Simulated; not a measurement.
**r2SCAN/def2-SVP run of C4H9N (cyclobutylamine)**

Aim: the vertical ionisation energy of C4H9N (cyclobutylamine) at r2SCAN/def2-SVP, from 2 runs. 

Program for the calculation: unnamed code.

34 further runs of the same task are left out: 34 set aside as unsound or not needed. Runs told in other sessions of the task aren't counted.

## 1. Starting point

C4H9N: 14 atoms, total charge 0, spin state singlet. As SMILES, `NC1CCC1`. Geometry: relaxed at PBE0-D4/def2-TZVP. This is one conformer, not always the lowest.

Bond lengths: N1–C2 1.446 Å, C2–C3 1.537 Å, C3–C4 1.540 Å, C2–C5 1.537 Å, C4–C5 1.540 Å, N1–H6 1.014 Å, N1–H7 1.014 Å, C2–H8 1.101 Å, C3–H9 1.092 Å, C3–H10 1.093 Å, C4–H11 1.092 Å, C4–H12 1.090 Å, C5–H13 1.092 Å, C5–H14 1.093 Å. Some angles: N1–C2–C3 116.8°, N1–C2–C5 116.8°, C3–C2–C5 88.2°, C2–C3–C4 88.2°, C3–C4–C5 88.0°, C2–C5–C4 88.2°, N1–C2–H8 113.8°, C3–C2–H8 109.2°, C5–C2–H8 109.2°, C2–N1–H6 110.4°.

## 2. A single-point energy at r2SCAN/def2-SVP

File input.yaml:

```yaml
basis:
  gaussian: {orbitals: def2-SVP}
crystal:
  periodic: [false, false, false]
  atoms:
    - {symbol: N, position_ang: [-1.210760, 0.379800, 1.437880]}
    - {symbol: C, position_ang: [-0.595880, -0.218410, 0.273490]}
    - {symbol: C, position_ang: [0.882920, -0.619240, 0.398220]}
    - {symbol: C, position_ang: [1.095800, -0.094430, -1.034250]}
    - {symbol: C, position_ang: [-0.192190, 0.733180, -0.864300]}
    - {symbol: H, position_ang: [-2.139910, 0.717190, 1.212490]}
    - {symbol: H, position_ang: [-1.323230, -0.310580, 2.171820]}
    - {symbol: H, position_ang: [-1.165090, -1.062820, -0.146330]}
    - {symbol: H, position_ang: [1.120740, -1.662550, 0.613560]}
    - {symbol: H, position_ang: [1.373900, 0.023910, 1.132330]}
    - {symbol: H, position_ang: [0.973650, -0.885210, -1.777340]}
    - {symbol: H, position_ang: [2.020620, 0.442300, -1.246860]}
    - {symbol: H, position_ang: [-0.864700, 0.835020, -1.717980]}
    - {symbol: H, position_ang: [0.024130, 1.721840, -0.452720]}
total_charge: 0
hamiltonian: {xc: r2scan}
accuracy: high
output: {orbitals: {seedname: orbitals}}
```

On the command line:

```bash
$ dft run input.yaml --threads 1 --pin off --max-ram 3480MiB --events-out events.jsonl --progress --plain --runs-dir runs
```

Standard output:

```text
Warning: RAYON_NUM_THREADS=1 ignored (pool sized by the plan → 1); use --threads N
Functional definition: r2SCAN
  name "r2SCAN"
  parameter k0 = 0.174
  parameter k1 = 0.065
  parameter a1 = 4.9479
  exchange = r2scan_x(k0 = k0, k1 = k1, a1 = a1)
  correlation = r2scan_c
2931 factors; integrals over basis functions are off by at most 3.5e-9 eV
mean field evaluation 1: about -5765.0783 eV, gradient 6.7e1 eV
mean field evaluation 2: about -5753.7393 eV, gradient 9.7e1 eV
mean field evaluation 4: about -5776.1364 eV, gradient 3.0e0 eV
mean field evaluation 8: about -5776.1589 eV, gradient 5.5e-2 eV
mean field evaluation 16: about -5776.1589 eV, gradient 1.1e-6 eV
mean field -5776.15887748 eV, -212.2699235265 hartree, gradient 3.0e-8 eV, S^2 0.000000; 0 other end points of the search recorded, 0 dependent functions left out
reference -5776.15887832 eV, -212.2699235572 hartree; 20, 20 occupied and 95, 95 virtual orbitals, 2931 factors
Total energy: -5776.15887832 eV, -212.2699235572 hartree
```

It took 8.1 s on 1 thread of AMD EPYC 9R45 (Zen 5), shared host; peak memory 0.48 GiB.

## 3. The doublet cation, same level

input.yaml, as its differences from that of step 2:

```diff
@@ -1,3 +1 @@
-basis:
-  gaussian: {orbitals: def2-SVP}
 crystal:
@@ -19,5 +17,13 @@
     - {symbol: H, position_ang: [0.024130, 1.721840, -0.452720]}
-total_charge: 0
-hamiltonian: {xc: r2scan}
+basis:
+  gaussian:
+    orbitals: def2-SVP
+total_charge: 1
+magnetization:
+  spin_polarized: true
+  initial_magnetization: 1
+hamiltonian:
+  xc: {name: r2SCAN}
 accuracy: high
-output: {orbitals: {seedname: orbitals}}
+output:
+  orbitals: {seedname: orbitals}
```

On the command line:

```bash
$ dft run input.yaml --threads 1 --pin off --max-ram 3480MiB --events-out events.jsonl --progress --plain --runs-dir runs
```

Standard output:

```text
Warning: RAYON_NUM_THREADS=1 ignored (pool sized by the plan → 1); use --threads N
Functional definition: r2SCAN
  name "r2SCAN"
  parameter k0 = 0.174
  parameter k1 = 0.065
  parameter a1 = 4.9479
  exchange = r2scan_x(k0 = k0, k1 = k1, a1 = a1)
  correlation = r2scan_c
2931 factors; integrals over basis functions are off by at most 3.5e-9 eV
mean field evaluation 1: about -5751.7905 eV, gradient 5.5e1 eV
mean field evaluation 2: about -5726.7455 eV, gradient 8.6e1 eV
mean field evaluation 4: about -5767.1141 eV, gradient 7.4e0 eV
mean field evaluation 8: about -5767.3645 eV, gradient 4.2e-1 eV
mean field evaluation 16: about -5767.3654 eV, gradient 2.7e-4 eV
mean field evaluation 32: about -5766.8211 eV, gradient 3.3e0 eV
mean field -5767.36542260 eV, -211.9467700197 hartree, gradient 8.0e-8 eV, S^2 0.754056; 3 other end points of the search recorded, 0 dependent functions left out
reference -5767.36542474 eV, -211.9467700985 hartree; 20, 19 occupied and 95, 96 virtual orbitals, 2931 factors
Total energy: -5767.36542474 eV, -211.9467700985 hartree
```

It took 15 s on 1 thread of AMD EPYC 9R45 (Zen 5), shared host; peak memory 0.68 GiB.

## 4. Summary of results

At r2SCAN/def2-SVP:

| quantity | value |
| --- | --- |
| singlet C4H9N: total energy | -212.26992 Eh |
| singlet C4H9N: HOMO energy | -5.31 eV |
| singlet C4H9N: LUMO energy | 1.63 eV |
| singlet C4H9N: HOMO–LUMO gap | 6.94 eV |
| doublet cation: total energy | -211.94677 Eh |
| doublet cation: HOMO energy (highest over α and β) | -13.07 eV |
| doublet cation: LUMO energy (lowest over α and β) | -11.99 eV |
| doublet cation: ⟨S²⟩ | 0.754 |
| vertical ionisation energy (to the doublet cation) | 8.793 eV |

**Reading.** The vertical ionisation energy comes to 8.79 eV (203 kcal/mol). The negative HOMO energy of the first species, 5.31 eV, lies 3.48 eV below that difference.
